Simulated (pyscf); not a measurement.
PySCF, gas phase, ωB97X-D3(BJ)/def2-SVP geometries.

Q: Estimate by transition-state theory the rate constant of O=Ru(=O)=O (SMILES [O]=[Ru](=[O])=[O]) [singlet] + H₂S (SMILES S) → O=Ru(=O)(=O)=S (SMILES [O]=[Ru](=[O])(=[O])=[S]) + H₂ (SMILES [H][H]) (singlet surface; H–S, H–S broken, Ru–S, H–H formed) at 1200 K, with ωB97M-D3(BJ)/def2-TZVP energies (ideal gas, 1 atm, RRHO with modes under 100 cm⁻¹ raised to 100, one conformer, R ln 2 for chiral ones without a mode under 150 cm⁻¹; no tunnelling).

A: The electronic barrier is 69.5 kcal/mol and the thermal terms add +32.8, so ΔG‡ = 102.3 kcal/mol. With k_BT/h = 2.50e+13 s⁻¹ and RT = 2.385 kcal/mol, and a volume of 1.64e-19 cm³ per molecule at 1 atm, k = 9.4e-25 cm³ molecule⁻¹ s⁻¹. Wigner's tunnelling factor for 957i cm⁻¹ would be 1.05. A shift of 1 kcal/mol in the barrier changes k by a factor 1.5. One saddle was located; it need not be the lowest between these sides. Elements past Kr carry the def2 core potentials, without spin-orbit coupling.
